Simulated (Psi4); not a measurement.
# Two attempts at C2H3O− (SMILES C=C[O-])

Aim: a single-point energy of C2H3O− at HF/CBS (density fitting, extrapolation scf/cc-pv[dt]z).

Program for the calculation: Psi4 1.11.

### Step 1. The molecule

The species is C2H3O− (6 atoms), typed as a singlet with charge -1. SMILES: `C=C[O-]`. The coordinates come from a GFN2-xTB relaxation.

Bond lengths: C1–C2 1.353 Å, C2–O3 1.263 Å, C1–H4 1.082 Å, C1–H5 1.083 Å, C2–H6 1.141 Å. Angles: C1–C2–O3 130.1°, C1–C2–H6 113.3°, O3–C2–H6 116.6°, C2–C1–H4 121.9°, C2–C1–H5 121.5°, H4–C1–H5 116.6°.

### Step 2. The input as first written

c2h3o.inp

```
memory 1600 MB

molecule {
  -1 1
  C     -0.534120     0.056350    -0.445510
  C      0.499990    -0.080720     0.416820
  O      1.050900    -1.124460     0.866290
  H     -1.038040    -0.799450    -0.874810
  H     -0.899760     1.032480    -0.741110
  H     -0.514120     0.056350    -0.445510
  symmetry c1
}

set {
  scf_type    df
  freeze_core true
}

result, w = energy('scf/cc-pv[dt]z', return_wfn=True)
```

Command:

```bash
$ psi4 c2h3o.inp c2h3o.out -n 1
```

c2h3o.out:

```text
Psi4 1.11 release

qcelemental.exceptions.ValidationError: Following atoms are too close: [(0, np.int64(5), np.float64(0.020000000000000018))]

Printing out the relevant lines from the Psithon --> Python processed input file:
    from psi4.driver.wrapper_database import database, db, DB_RGT, DB_RXN
    from psi4.driver.wrapper_autofrag import auto_fragments
    psi4_io = core.IOManager.shared_object()
    core.set_memory_bytes(1600000000)

--> geometry("""
      -1 1
      C     -0.534120     0.056350    -0.445510
      C      0.499990    -0.080720     0.416820
      O      1.050900    -1.124460     0.866290
      H     -1.038040    -0.799450    -0.874810

!----------------------------------------------------------------------------------!
!                                                                                  !
!  Following atoms are too close: [(0, np.int64(5),                                !
!     np.float64(0.020000000000000018))]                                           !
!                                                                                  !
!----------------------------------------------------------------------------------!

    Psi4 run time: 0:00:00.00
```

Run time: 1.7 s. Hardware: 1 thread of AMD EPYC 7R43 (Zen 3), shared host; peak memory 0.13 GiB.

### Step 3. Reading the log

The program refused the input.

The telling line is `Following atoms are too close: [(0, np.int64(5),`. The fault: two atoms lie on top of or far too near each other. As the program read them, the closest atoms are 0.02 Å apart, against 1.08 Å in the sound input.

### Step 4. Try two

job.dat

```
memory 1600 mb

molecule mol {
  -1 1
  C
  C 1 R2
  O 2 R3 1 A3
  H 1 R4 2 A4 3 D4
  H 1 R5 4 A5 2 D5
  H 2 R6 3 A6 1 D6

  R2 = 1.353434
  R3 = 1.262901
  A3 = 130.07319
  R4 = 1.081955
  A4 = 121.90833
  D4 = 0.01657
  R5 = 1.083467
  A5 = 116.56317
  D5 = -179.99255
  R6 = 1.140618
  A6 = 116.63017
  D6 = -179.98447
  symmetry c1
}

set {
  scf_type    df
  freeze_core true
}

E, wfn = energy('scf/cc-pv[dt]z', return_wfn=True)
```

Command:

```bash
$ psi4 -i job.dat -o job.out -n 1
```

job.out:

```text
Psi4 1.11 release

  //>>>>>>>>>>>>>>>>>>>>>>>>>>>>>>>>>>>//
  //          CBS Computations         //
  //<<<<<<<<<<<<<<<<<<<<<<<<<<<<<<<<<<<//

    -----------------------------------------------------------------------
                               Psi4 1.11 release

    h
    h
    h

    -----------------------------------------------------------------------

    Memory:     1.5 GiB
    Threads:    1
                ecpint, einsums, f̶o̶r̶t̶e̶, gauxc, gcp, g̶d̶m̶a̶, geometric, g̶p̶u̶_̶d̶f̶c̶c̶,
                i̶n̶t̶e̶g̶r̶a̶t̶o̶r̶x̶x̶, i̶p̶i̶, libefp, m̶d̶i̶, m̶p̶2̶d̶, m̶r̶c̶c̶, ooo,
                o̶p̶e̶n̶f̶e̶r̶m̶i̶o̶n̶p̶s̶i̶4̶, pcmsolver, p̶s̶i̶4̶f̶o̶c̶k̶c̶i̶, p̶s̶i̶x̶a̶s̶,
                p̶y̶e̶i̶n̶s̶u̶m̶s̶, r̶e̶s̶p̶, s̶i̶m̶i̶n̶t̶, s̶n̶s̶m̶p̶2̶,
                v̶2̶r̶d̶m̶_̶c̶a̶s̶s̶c̶f̶

   => Loading Basis Set <=

    Name: CC-PVTZ
    Role: ORBITAL
    Keyword: BASIS

[... 106 lines left out ...]
                           Total Energy        Delta E     RMS |[F,P]|
[... 6 lines left out ...]
   @DF-RHF iter   5:  -152.35528133963459   -3.09386e-04   2.72387e-05 DIIS
[... 31 lines left out ...]
  @DF-RHF Final Energy:  -152.35530092514216
[... 22 lines left out ...]
 Dipole Y            :         -1.4024190            1.9250256            0.5226066
[... 143 lines left out ...]
   @DF-RHF iter   3:  -152.29870228056518   -3.75302e-02   9.44660e-04 ADIIS/DIIS
[... 5 lines left out ...]
   @DF-RHF iter   9:  -152.30039369372639   -4.06010e-08   7.86233e-07 DIIS
[... 34 lines left out ...]
    Two-Electron Energy =                 123.8273279052408071
[... 36 lines left out ...]
                             scf / cc-pvtz                     *     -152.35530093   SCF TOTAL ENERGY
[... 2 lines left out ...]
   ==> Stages <==

  ---------------------------------------------------------------------------------------------------------
      Stage               Method / Basis                       Wt      Energy [Eh]   Scheme
  ---------------------------------------------------------------------------------------------------------
        scf                  scf / cc-pv[dt]z                   1    -152.36868029   scf_xtpl_helgaker_2
  ---------------------------------------------------------------------------------------------------------

   ==> CBS <==

  ---------------------------------------------------------------------------------------------------------
      Stage               Method / Basis                               Energy [Eh]   Scheme
  ---------------------------------------------------------------------------------------------------------
        scf                  scf / cc-pv[dt]z                        -152.36868029   scf_xtpl_helgaker_2
      total                  CBS                                     -152.36868029
  ---------------------------------------------------------------------------------------------------------

    Psi4 run time: 0:00:04.75
```

Run time: 6.6 s. Hardware: 1 thread of AMD EPYC 7R43 (Zen 3), shared host; peak memory 0.24 GiB.

### Step 5. What came out

At HF/CBS (density fitting, extrapolation scf/cc-pv[dt]z):

```
    quantity          value
total energy  -152.36868 Eh
```
